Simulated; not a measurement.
Born–Oppenheimer molecular dynamics of H9NSi2 (12 atoms, charge 0, multiplicity 1). It starts at the highest image of a converged band. Of that band: Neighbouring images differ by up to 1.9 eV, so the band resolves the path poorly. A vibrational analysis at the climbing image gives one clearly imaginary mode, 1455i cm⁻¹: a first-order saddle point.

Level of theory: RKS B3LYP-D4/6-31G* in the program.

```yaml
ensemble: NVE (velocity Verlet)
time_step: 0.5 fs
steps_asked: 200
starting_velocities_drawn_for: 100 K
seed: 2181
```

First frame:

```xyz
12
Properties=species:S:1:pos:R:3
Si -0.359 0.098 -0.079
H 0.103 -1.138 1.293
H 0.748 0.938 0.435
H -1.104 1.060 -0.981
H -0.047 -1.012 -1.012
N -1.847 -0.115 1.119
H -2.606 -0.637 0.672
Si -2.406 1.250 2.139
H -3.551 0.790 2.960
H -1.252 1.609 2.994
H -2.812 2.407 1.306
H -1.006 -0.848 1.561
```

Task: How far do the bonds stretch over the last three quarters of this one trajectory? (Pairs bonded in most of those frames.)

Result: 
```json
{"bond": "Si1–H2", "mean (Å)": "1.499", "spread (Å)": "0.069", "shortest": "1.39", "longest": "1.61"}
{"bond": "Si1–H3", "mean (Å)": "1.500", "spread (Å)": "0.039", "shortest": "1.44", "longest": "1.57"}
{"bond": "Si1–H4", "mean (Å)": "1.493", "spread (Å)": "0.031", "shortest": "1.44", "longest": "1.54"}
{"bond": "Si1–H5", "mean (Å)": "1.496", "spread (Å)": "0.015", "shortest": "1.47", "longest": "1.52"}
{"bond": "N6–H7", "mean (Å)": "1.018", "spread (Å)": "0.007", "shortest": "1.00", "longest": "1.03"}
{"bond": "N6–Si8", "mean (Å)": "1.773", "spread (Å)": "0.038", "shortest": "1.71", "longest": "1.83"}
{"bond": "N6–H12", "mean (Å)": "1.019", "spread (Å)": "0.018", "shortest": "0.99", "longest": "1.06"}
{"bond": "Si8–H9", "mean (Å)": "1.491", "spread (Å)": "0.010", "shortest": "1.47", "longest": "1.51"}
{"bond": "Si8–H10", "mean (Å)": "1.491", "spread (Å)": "0.007", "shortest": "1.48", "longest": "1.50"}
{"bond": "Si8–H11", "mean (Å)": "1.486", "spread (Å)": "0.009", "shortest": "1.47", "longest": "1.50"}
```

Mean temperature of the second half: 1365 K. The conserved energy stayed within 0.071 meV per atom of its start (net change -0.053 meV per atom), so the integration is sound. The kinetic energy rose, since the run started high on the potential surface and went downhill. It ends in pieces (H4Si + H5NSi), so much of that is their flight and rotation, not heat. A run of 0.1 ps of so small a system gives no equilibrium averages. The orbitals stay closed-shell, which can raise the energy where a bond breaks towards radicals; this wasn't checked here.

The run took 5.8 min on 1 thread of Intel(R) Xeon(R) 6975P-C (Granite Rapids), with other jobs on the host, peak memory 0.16 GiB.
